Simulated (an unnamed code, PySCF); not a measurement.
Gas-phase reaction (SMILES): CC(C)CO + 3 C (CH4) -> 3 CC (C2H6) [ethane] + CO (CH4O); bond separation energy.

Geometries: B3LYP-D3(BJ)/def2-TZVP minima from the unnamed code, one conformer each, not searched for the lowest. Cores are frozen in the correlated levels unless marked. No spin-orbit coupling. Non-relativistic. CBS(X,Y): correlation extrapolated as X^-3; Hartree-Fock from the larger set. The bracket is a focal-point correction in the basis named. Thermal terms are rigid-rotor harmonic-oscillator values from B3LYP-D3(BJ) frequencies (unnamed code or PySCF) at 298.15 K and 1 atm. 1 Eh = 627.5095 kcal/mol.

```csv
species,"E, RI-MP2/CBS(cc-pVTZ,cc-pVQZ)+[CCSD(T)-MP2]/cc-pVTZ (unnamed code) (Eh)","E, PBE-D3(BJ)/def2-TZVPD (unnamed code + dftd3) (Eh)",H - E (Eh)
CC(C)CO,-233.40234,-233.45900,0.14396
C (CH4),-40.46125,-40.46420,0.04840
CC (C2H6),-79.71807,-79.73427,0.07887
CO (CH4O),-115.61425,-115.63404,0.05533
```

Work out ΔE and ΔH at 298.15 K at the first level, then ΔH at the second.


1. ΔE = [3×(-79.71807) + (-115.61425)] - [(-233.40234) + 3×(-40.46125)] = 0.01763 Eh = 11.1 kcal/mol at RI-MP2/CBS(cc-pVTZ,cc-pVQZ)+[CCSD(T)-MP2]/cc-pVTZ.
2. The terms H - E add up to 0.00278 Eh, so ΔH = (0.01763 + (0.00278))×627.5095 = 12.8 kcal/mol.
3. At PBE-D3(BJ)/def2-TZVPD the same steps give ΔE = 9.3 and ΔH = 11.0 kcal/mol, a shift of -1.8 from the first level.
4. Tabulated enthalpies of formation (CC(C)CO -67.8 kcal/mol, CRC Handbook; C (CH4) -17.8 kcal/mol, ATcT 1.112; CC (C2H6) -20.0 kcal/mol, ATcT 1.112; CO (CH4O) -48.0 kcal/mol, ATcT 1.112) give ΔH = 13.2, so the errors are -0.4 and -2.2 kcal/mol; the tables hold anharmonic motion, scalar relativity, and any other conformers, which both levels lack, and core correlation, which the frozen-core level lacks. G2/97 and CRC values are older and not checked against later work.
